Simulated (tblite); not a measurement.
C5H2O.
SMILES: `c1(cc1C#C)=O`

Computed with GFN2-xTB (tblite): harmonic, unscaled wavenumbers at the GFN2-xTB geometry, gas phase. The method is semi-empirical: single wavenumbers can be off by several per cent or more.

Harmonic wavenumbers (cm⁻¹): 131.2, 184.1, 361.7, 394.8, 517.4, 542.7, 619.8, 669.0, 676.7, 719.2, 878.2, 1019.7, 1062.7, 1657.2, 2068.3, 2207.7, 3177.0, 3394.2.

A = 12134, B = 2289, C = 1925 MHz; mass 78.011 u (most abundant isotopes); point group Cs, symmetry number 1.

**Question.** What is the zero-point energy?

**Answer.** ½Σν̃ = 10141 cm⁻¹ = 121.31 kJ/mol.

**Question.** Entropy at 400 K, 1 bar (ideal gas, RRHO, classical rotation)?

**Answer.** Translation 169.30, rotation 113.29, vibration 62.20: S = 344.8 J/(mol K).

**Question.** And Cp and H(400 K) − H(0)?

**Answer.** Cp = 107.89 J/(mol K), of which vibrations give 74.63 (their classical limit is 18 R = 149.7); H(400 K) − H(0) = 27.90 kJ/mol without the zero-point energy, 14.60 from vibrations.

**Question.** Blend soft modes into free rotors: weight 1/[1 + (100 cm⁻¹/ν̃)⁴] for the oscillator and the rest for a rotor with moment μB/(μ + B), μ = h/(8π²ν), B = 10⁻⁴⁴ kg m². What vibrational entropy results?

**Answer.** 61.47 J/(mol K) in place of 62.20, which changes −T·S at 400 K by +0.29 kJ/mol.

**Question.** What must be added to the electronic energy to get the Gibbs energy at 400 K and 1 bar?

**Answer.** ZPE + [H(400 K) − H(0)] − T·S = 121.31 + 27.90 − 137.92 = 11.29 kJ/mol.

**Question.** Which modes carry the vibrational entropy at 400 K?

**Answer.** 131.2 cm⁻¹: 14.63; 184.1 cm⁻¹: 11.89; 361.7 cm⁻¹: 6.69; 394.8 cm⁻¹: 6.06; 517.4 cm⁻¹: 4.25; 542.7 cm⁻¹: 3.96 J/(mol K); the other 12 give 14.71 together.

**Question.** How do the functions run with temperature in this model?

**Answer.** 
```tsv
T (K)	S (J/(mol K))	Cp (J/(mol K))	H − H(0) (kJ/mol)	G − H(0) (kJ/mol)	ln q(vib)
100	243.5	47.1	3.82	-20.53	0.25
200	283.1	70.6	9.67	-46.95	1.02
300	316.0	92.1	17.86	-76.95	2.01
500	370.2	119.4	39.29	-145.79	4.19
800	431.5	141.2	78.72	-266.51	7.31
1000	464.1	150.4	107.94	-356.16	9.18
```

q(vib) and H(0) count from the zero-point level.

Hindered rotation and anharmonicity are outside this model.

The GFN2-xTB harmonic vibrations run behind this (8 atoms in its input) took 0.13 s (wall time) on one thread of Arm Neoverse V1. The host was shared, so the time is rough.
